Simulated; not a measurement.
Input file for the program: R-B3LYP/def2-TZVPPD on C2H2 (SMILES C#C) with ghost functions, monomers drawn apart or pushed together. Files ending in .json are basis or fitting sets from the Basis Set Exchange.

Input:
```yaml
crystal:
  periodic: [false, false, false]
  atoms:
    - {symbol: C, position_ang: [0.53634921, 0.04168888, -0.21938464]}
    - {symbol: C, position_ang: [0.05303610, 0.00578378, 0.87660521]}
    - {symbol: H, position_ang: [0.96403451, 0.07326800, -1.19150030]}
    - {symbol: H, position_ang: [-0.37419022, -0.02476966, 1.85746947]}
basis:
  gaussian:
    orbitals: def2-TZVPPD.json
    ghost_atoms:
      - {symbol: C, position_ang: [-0.43980576, 1.36333790, 4.15059960]}
      - {symbol: O, position_ang: [-0.71708274, 0.04066075, 3.73491104]}
      - {symbol: C, position_ang: [0.14085998, -0.90931143, 4.33543546]}
      - {symbol: H, position_ang: [0.58388840, 1.65716022, 3.88746387]}
      - {symbol: H, position_ang: [-0.56945588, 1.47200477, 5.23414666]}
      - {symbol: H, position_ang: [-1.14224393, 2.01885780, 3.63882898]}
      - {symbol: H, position_ang: [1.19016924, -0.71549325, 4.08064821]}
      - {symbol: H, position_ang: [-0.14351198, -1.88939046, 3.95646714]}
      - {symbol: H, position_ang: [0.03660979, -0.90095829, 5.42710773]}
hamiltonian:
  xc: {name: B3LYP}
scf: {lower_state_search: off}
```

The log:

```
WARN dft: RAYON_NUM_THREADS=1 ignored (pool sized by the plan → 1); use --threads N
Functional definition: B3LYP
these checks for a lower state are left out or cut short: stability, starts, cluster_reference, orbital_swaps, neighbouring_geometries, increment
integrals: 0.24 GiB planned
1272 factors; their error is unknown
mean field: 1.46 GiB planned
mean field evaluation 1: about -2100.4873 eV, gradient 4.4e1 eV
mean field evaluation 2: about -2099.1321 eV, gradient 4.8e1 eV
mean field evaluation 4: about -2105.2296 eV, gradient 1.1e0 eV
mean field evaluation 8: about -2105.2298 eV, gradient 2.9e-2 eV
mean field -2105.22975424 eV, -77.3657664922 hartree, gradient 3.4e-6 eV, S^2 0.000000; 0 other end points of the search recorded, 0 dependent functions left out
reference -2105.22995971 eV, -77.3657740432 hartree; 7, 7 occupied and 317, 317 virtual orbitals, 1272 factors
Total energy: -2105.22995971 eV, -77.3657740432 hartree
Checks for a lower state left out: stability, starts, cluster_reference, orbital_swaps, neighbouring_geometries, increment
```

The calculation finished and met its thresholds.

Cost: about 4 core-seconds (a rough figure).
